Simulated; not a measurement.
Input file:

```yaml
crystal:
  periodic: [false, false, false]
  atoms:
    - {symbol: B, position_ang: [-1.328526, 0.000000, 0.000000]}
    - {symbol: H, position_ang: [-1.925259, 1.033571, 0.000000]}
    - {symbol: H, position_ang: [-1.925259, -1.033571, 0.000000]}
    - {symbol: H, position_ang: [-0.218526, 0.000000, 0.000000]}
    - {symbol: B, position_ang: [1.359474, 0.000000, 0.000000]}
    - {symbol: H, position_ang: [1.868547, 0.000000, 1.077008]}
    - {symbol: H, position_ang: [1.868547, 0.000000, -1.077008]}
basis:
  gaussian: {orbitals: cc-pVDZ, fitting: {mean_field: def2-universal-jkfit}}
magnetization: {spin_polarized: false, initial_magnetization: 1}
correlation: {method: bccd_t, electrons: valence}
accuracy: high
```

```sh
$ dft run in.yaml --threads 1 --pin off --events-out ev --progress --plain --max-ram 2393MiB
```

Log:

```
240 factors; integrals over basis functions are off by at most 2.6e-1 eV
mean field evaluation 1: about -1414.4411 eV, gradient 2.0e1 eV
mean field evaluation 2: about -1414.7792 eV, gradient 2.5e1 eV
mean field evaluation 4: about -1417.6177 eV, gradient 2.0e0 eV
mean field evaluation 8: about -1417.6497 eV, gradient 2.4e-8 eV
mean field evaluation 16: about -1416.4131 eV, gradient 8.1e-4 eV
mean field evaluation 32: about -1417.1886 eV, gradient 6.4e-1 eV
mean field evaluation 64: about -1417.1373 eV, gradient 5.4e-2 eV
mean field evaluation 96: about -1416.4131 eV, gradient 1.1e-3 eV
mean field -1417.64965575 eV, -52.0976639312 hartree, gradient 2.4e-8 eV, S^2 0.750000; 10 other end points of the search recorded, 0 dependent functions left out
mean field evaluation 128: about -1417.2636 eV, gradient 2.5e0 eV
determinant -1417.64965575 eV, -52.0976639312 hartree, with singles and doubles -1423.60247721 eV, -52.3164260851 hartree
determinant -1417.13738505 eV, -52.0788383302 hartree, with singles and doubles -1423.04478349 eV, -52.2959312190 hartree
determinant -1416.41311427 eV, -52.0522218700 hartree, with singles and doubles -1422.58771414 eV, -52.2791342301 hartree
2 core orbitals not correlated: weight in the atoms' cores, before any rotation towards them, 1.000 or more for the frozen orbitals, at most 0.000 for the correlated occupied ones
reference -1417.64965575 eV, -52.0976639312 hartree; 6, 5 occupied and 45, 46 virtual orbitals, 240 factors
second order -4.69725096 eV of doubles, -0.05540099 eV of singles
cycle   1  -5.95221754 eV  change    6.0e-4 eV  update   2.9e-3
cycle   2  -5.95090377 eV  change    1.3e-3 eV  update   1.1e-3
cycle   3  -5.95041696 eV  change    4.9e-4 eV  update   5.5e-4
cycle   4  -5.95042246 eV  change   -5.5e-6 eV  update   1.4e-4
cycle   5  -5.95042572 eV  change   -3.3e-6 eV  update   5.1e-5
cycle   6  -5.95041195 eV  change    1.4e-5 eV  update   2.1e-5
cycle   7  -5.95040669 eV  change    5.3e-6 eV  update   8.6e-6
cycle   8  -5.95040616 eV  change    5.3e-7 eV  update   3.2e-6
cycle   9  -5.95040535 eV  change    8.1e-7 eV  update   1.0e-6
cycle  10  -5.95040493 eV  change    4.3e-7 eV  update   4.0e-7
cycle  11  -5.95040488 eV  change    4.8e-8 eV  update   1.7e-7
cycle  12  -5.95040492 eV  change   -4.1e-8 eV  update   6.3e-8
cycle  13  -5.95040492 eV  change   -3.2e-9 eV  update   2.8e-8
cycle  14  -5.95040493 eV  change   -3.2e-9 eV  update   1.7e-8
cycle  15  -5.95040498 eV  change   -5.7e-8 eV  update   5.8e-8
cycle  16  -5.95040501 eV  change   -2.2e-8 eV  update   2.1e-8
cycle  17  -5.95040501 eV  change  -9.0e-10 eV  update   6.0e-9
cycle  18  -5.95040501 eV  change  -4.4e-10 eV  update   2.1e-9
cycle  19  -5.95040501 eV  change  -2.1e-10 eV  update  7.3e-10
perturbative correction -0.11138083 eV, -0.0040931698 hartree
Total energy: -1423.71144158 eV, -52.3204304517 hartree
```

Ran on 1 thread of Intel Xeon 6975P-C, shared host: 3.4 s wall, 0.19 GiB peak host memory.
